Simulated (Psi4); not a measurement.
# CF4 (SMILES FC(F)(F)F) at MP3/aug-cc-pVDZ

Aim: the energy change on altering one bond length of CF4 at MP3/aug-cc-pVDZ, from 2 runs. Input form: a Python script.

The results are computed with Psi4 1.11.

2 further runs of the same task are left out: 2 set aside as unsound or not needed.

## Step 1: The structure to begin with

CF4 has 5 atoms, charge 0, and is taken as a singlet. As SMILES, `FC(F)(F)F`. The coordinates come from a PBE0-D4/def2-TZVP relaxation.

Bond lengths: F1–C2 1.318 Å, C2–F3 1.318 Å, C2–F4 1.318 Å, C2–F5 1.318 Å. Angles: F1–C2–F3 109.5°, F1–C2–F4 109.5°, F1–C2–F5 109.5°, F3–C2–F4 109.5°, F3–C2–F5 109.5°, F4–C2–F5 109.5°.

## Step 2: A single-point energy at MP3/aug-cc-pVDZ

Contents of calc.py:

```python
import psi4

psi4.set_memory('1600 MB')
psi4.set_num_threads(1)
psi4.set_output_file('run.log', False)

m = psi4.geometry("""
F     -0.850100     0.025300     0.989500
C      0.010000    -0.014700    -0.008300
F      1.157500    -0.501300     0.420100
F     -0.464000    -0.786000    -0.966200
F      0.196600     1.203000    -0.476700
symmetry c1
no_reorient
no_com
""")

options = {'basis': 'aug-cc-pVDZ', 'reference': 'rhf', 'puream': True, 'e_convergence': 1e-09, 'd_convergence': 1e-08, 'scf_type': 'pk', 'num_frozen_docc': 5, 'mp_type': 'conv'}
psi4.set_options(options)

e = psi4.energy('mp3')
print('E =', round(e, 9))
for k, v in sorted(psi4.core.scalar_variables().items()):
    print(f'{k:45s} {v:18.10f}')
```

The run is started by

```
$ python calc.py
```

run.log:

```text
[...]
  Running in c1 symmetry.
[...]
  Nuclear repulsion =  206.220055212762873
[...]
  Multiplicity = 1
[...]
  Nalpha       = 21
  Nbeta        = 21
[...]
    Number of basis functions: 115
[...]
   @RHF iter   1:  -435.55892541338676   -3.71403e-01   5.24383e-03 ADIIS/DIIS
[...]
   @RHF iter   9:  -435.69472521227271   -3.18323e-12   4.85777e-09 DIIS
[...]
    Orbital Energies [Eh]
    ---------------------
    Doubly Occupied:
       1A    -26.389576     2A    -26.389568     3A    -26.389552
       4A    -26.389516     5A    -11.622999     6A     -1.814761
       7A     -1.687870     8A     -1.687850     9A     -1.687825
      10A     -1.017890    11A     -0.894984    12A     -0.894976
      13A     -0.894969    14A     -0.766970    15A     -0.766964
      16A     -0.713569    17A     -0.713559    18A     -0.713548
      19A     -0.685340    20A     -0.685330    21A     -0.685325
[...]
  @RHF Final Energy:  -435.69472521227271
   => Energetics <=
    Nuclear Repulsion Energy =            206.2200552127628725
    One-Electron Energy =               -1016.8436800916457514
    Two-Electron Energy =                 374.9288996666101639
    Total Energy =                       -435.6947252122727150
[...]
 Multipole Moments:
 ------------------------------------------------------------------------------------
     Multipole            Electronic (a.u.)      Nuclear  (a.u.)        Total (a.u.)
 ------------------------------------------------------------------------------------
 L = 1.  Multiply by 2.5417464519 to convert [e a0] to [Debye]
 Dipole X            :         -0.7936917            0.7936850           -0.0000067
 Dipole Y            :          1.1702917           -1.1701184            0.0001732
 Dipole Z            :          0.6605709           -0.6604593            0.0001117
 Magnitude           :                                                    0.0002062
[...]
	SCS-MP2 Total Energy (a.u.)        :  -436.59282270837565
	SOS-MP2 Total Energy (a.u.)        :  -436.57308726164143
[...]
	SOS-PI-MP2 Total Energy (a.u.)     :  -436.64065357313132
[...]
	MP2 Total Energy (a.u.)            :  -436.63229360184425
[...]
	SCS-MP3 Total Energy (a.u.)        :  -436.59212824896213
[...]
	MP3 Total Energy (a.u.)            :  -436.62951576419022
[...]
```

Wall time 29 s (1 thread of AMD EPYC 7R43 (Zen 3), shared host); peak memory 1.3 GiB.

## Step 3: The distorted shape, same level

Contents of cf4.py:

```python
import psi4

psi4.set_memory('1600 MB')
psi4.set_num_threads(1)
psi4.core.set_output_file('psi4.out', False)

m = psi4.geometry("""
F     -1.33774657     0.48505868     2.41291570
C      0.28760687     0.40946964     0.52734697
F      2.45606760    -0.51007110     1.33690564
F     -0.87683292    -1.48532473    -1.82585338
F      0.64022976     2.71058914    -0.35780074
units au
symmetry c1
no_reorient
no_com
""")

psi4.set_options({
    'puream': True,
    'e_convergence': 1e-09,
    'd_convergence': 1e-08,
    'scf_type': 'pk',
    'num_frozen_docc': 5,
    'mp_type': 'conv',
})

e, wfn = psi4.energy('mp3/aug-cc-pVDZ', return_wfn=True)
print(f'total energy {e:.8f} hartree = {e * 27.211386:.5f} eV')
```

The run is started by

```
$ python cf4.py
```

psi4.out:

```text
[...]
  Running in c1 symmetry.
[...]
  Nuclear repulsion =  193.204252162898598
[...]
  Multiplicity = 1
[...]
  Nalpha       = 21
  Nbeta        = 21
[...]
    Number of basis functions: 115
[...]
   @RHF iter   1:  -435.42699386334556   -7.70839e-01   5.83540e-03 DIIS/ADIIS
[...]
   @RHF iter  12:  -435.61552787386802   -2.72848e-12   2.58481e-09 DIIS
[...]
    Orbital Energies [Eh]
    ---------------------
    Doubly Occupied:
       1A    -26.426458     2A    -26.426449     3A    -26.426416
       4A    -26.331776     5A    -11.665477     6A     -1.815559
       7A     -1.714953     8A     -1.714932     9A     -1.556567
      10A     -1.030074    11A     -0.901118    12A     -0.901109
      13A     -0.865672    14A     -0.771585    15A     -0.771575
      16A     -0.731933    17A     -0.731922    18A     -0.715022
      19A     -0.643103    20A     -0.643103    21A     -0.628041
[...]
  @RHF Final Energy:  -435.61552787386802
   => Energetics <=
    Nuclear Repulsion Energy =            193.2042521628985980
    One-Electron Energy =                -990.8138763526181947
    Two-Electron Energy =                 361.9940963158516070
    Total Energy =                       -435.6155278738680181
[...]
 Multipole Moments:
 ------------------------------------------------------------------------------------
     Multipole            Electronic (a.u.)      Nuclear  (a.u.)        Total (a.u.)
 ------------------------------------------------------------------------------------
 L = 1.  Multiply by 2.5417464519 to convert [e a0] to [Debye]
 Dipole X            :         -9.4091055            9.6611021            0.2519965
 Dipole Y            :        -12.8488655           13.2590858            0.4102202
 Dipole Z            :        -16.7502120           17.2595868            0.5093748
 Magnitude           :                                                    0.7008891
[...]
	SCS-MP2 Total Energy (a.u.)        :  -436.54207963943503
	SOS-MP2 Total Energy (a.u.)        :  -436.52252178178259
[...]
	SOS-PI-MP2 Total Energy (a.u.)     :  -436.59229054392983
[...]
	MP2 Total Energy (a.u.)            :  -436.58119535473992
[...]
	SCS-MP3 Total Energy (a.u.)        :  -436.53951208127262
[...]
	MP3 Total Energy (a.u.)            :  -436.57092512209016
[...]
```

Standard output:

```text
total energy -436.57092512 hartree = -11879.69996 eV
```

Wall time 28 s (1 thread of AMD EPYC 7R43 (Zen 3), shared host); peak memory 1.3 GiB.

## Step 4: What came out

Level: MP3/aug-cc-pVDZ, 5 core orbitals frozen.

```
                                                         quantity          value
                                        first shape: total energy  -436.62952 Eh
                 first shape: HOMO energy (Hartree–Fock orbitals)      -18.65 eV
                 first shape: LUMO energy (Hartree–Fock orbitals)        2.16 eV
               first shape: HOMO–LUMO gap (Hartree–Fock orbitals)       20.81 eV
         first shape: correlation energy (5 core orbitals frozen)     -934.8 mEh
                                    distorted shape: total energy  -436.57093 Eh
             distorted shape: HOMO energy (Hartree–Fock orbitals)      -17.09 eV
             distorted shape: LUMO energy (Hartree–Fock orbitals)        1.83 eV
           distorted shape: HOMO–LUMO gap (Hartree–Fock orbitals)       18.92 eV
     distorted shape: correlation energy (5 core orbitals frozen)     -955.4 mEh
energy change with the C2–F4 bond stretched from 1.318 to 1.713 Å       1.594 eV
```

With the C2–F4 bond stretched from 1.318 to 1.713 Å the energy rises by 1.59 eV (37 kcal/mol). The first shape isn't relaxed at this level, so the change isn't measured from a minimum.
